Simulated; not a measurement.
Compare A (`C=CSC=O`) with its isomer B (`OCC#CS`).

Gas-phase electronic energies from the program, PBE0-D4/def2-TZVP geometries. CCSD(T)/CBS adds triple-zeta CCSD(T) − MP2 to the extrapolated MP2 energy (def2 sets, frozen cores). Functionals use def2-TZVPP. Each species was taken in one conformer, which may not be the lowest.

A:

Z-matrix (Å, degrees):
```
C
C 1 1.326
H 1 1.083 2 120.0
H 1 1.084 2 122.7 3 180.0
S 2 1.744 1 123.2 3 -180.0
H 2 1.085 1 123.3 3 0.0
C 5 1.762 2 100.5 1 -180.0
O 7 1.197 5 126.5 2 0.1
H 7 1.104 5 110.0 2 -179.9
```

B:

```xyz
9

O    -1.788   -0.087   -1.167
C    -1.224    0.488   -0.007
C     0.145    0.077    0.256
C     1.275   -0.293    0.466
S     2.793   -0.890    0.848
H    -1.613   -1.032   -1.144
H    -1.262    1.571   -0.155
H    -1.829    0.267    0.884
H     3.503   -0.101    0.020
```

Problem. Which isomer does CCSD(T)/CBS put lower? Give the gap. (Estimate.)

Solution. The calculation gave: A, by 122.5 kJ/mol.

Problem. Give E(B) − E(A) in kJ/mol with r2SCAN-D4, B2PLYP, HF/def2-TZVPP, PBE-D4, MP2/def2-TZVPP, CCSD(T)/def2-SVP, ωB97M-V. (Estimate.)

Solution. The program gave: r2SCAN-D4 144.1, B2PLYP 127.5, HF/def2-TZVPP 114.8, PBE-D4 145.4, MP2/def2-TZVPP 116.0, CCSD(T)/def2-SVP 135.1, ωB97M-V 125.8. None reverses the order clearly.

Problem. Does the order hold for the free energy at 298.15 K (harmonic terms from PBE0-D4)? (Estimate.)

Solution. Computed: Yes: G(B) − G(A) = +117.5 kJ/mol, for one conformer each.

Largest T1 diagnostic: 0.016.

Leaving LDA and LC-ωPBE aside and taking each functional with its dispersion term where it has one, the values, not all of them listed here, spread over 29.6 kJ/mol, from PBE-QIDH to revPBE-D4. LDA lies −7.0 kJ/mol from PBE without D4. At CCSD(T), def2-SVP lies +12.6 kJ/mol from the extrapolated value and def2-TZVPP +1.0 kJ/mol.

Wall-clock times of runs on species here (9 atoms): revPBE-D4/def2-TZVPP single point (2 runs), 2.8 to 3.1 s each; LC-wPBE/def2-TZVPP single point (2 runs), 3.6 to 3.8 s each; CCSD(T)/def2-SVP single point (2 runs), 5.5 to 6.5 s each; B97M-V/def2-TZVPP single point (2 runs), 13 to 15 s each; PBE0-D4/def2-TZVP relaxation (2 runs), 41 to 45 s each; PBE0-D4/def2-TZVP vibrational analysis (2 runs), 2.9 to 3.2 min each. They ran on 2 threads of Arm Neoverse V1. The hosts were shared with other jobs. The program was a development build.
